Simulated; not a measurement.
## ZrO₂ (P2₁/c, No. 14): smallest direct gap on the k points sampled by level of theory

No measured value is used here.

| level (code) | value (eV) |
|---|---|
| LDA | 3.66 |
| BLYP | 3.83 |
| PBE | 3.78 |
| PBEsol+SOC | (withheld) |
| RPBE | 3.83 |
| r²SCAN+SOC | 4.27 |
| B3LYP (VWN-RPA form) | (withheld) |
| HSE06 | 5.34 |
| PBE0 | (withheld) |
| r²SCAN0 | 6.47 |

**Question.** What belongs in the gaps?

**Answer.** 
- PBEsol+SOC, value (eV): 3.70
- B3LYP (VWN-RPA form), value (eV): 5.68
- PBE0, value (eV): 6.10

At these levels the smallest gap is indirect and lower: LDA 3.59, BLYP 3.76, PBE 3.71, PBEsol+SOC 3.63, RPBE 3.76, r²SCAN+SOC 4.20, B3LYP (VWN-RPA form) 5.60, HSE06 5.26, PBE0 6.02, r²SCAN0 6.39 eV. Computed values are for a static lattice. Spin–orbit coupling is included only where a level's name says +SOC; with heavier elements it mostly lowers gaps and can invert bands.  BLYP: the published cell lies under more than 10 GPa at this level, as BLYP tends to overestimate the volumes of solids. Values are at the measured cell. Cutoffs and k meshes differ between the levels. The program's density-functional and Hartree–Fock values are scalar-relativistic unless marked +SOC, with PAW data made under PBE.
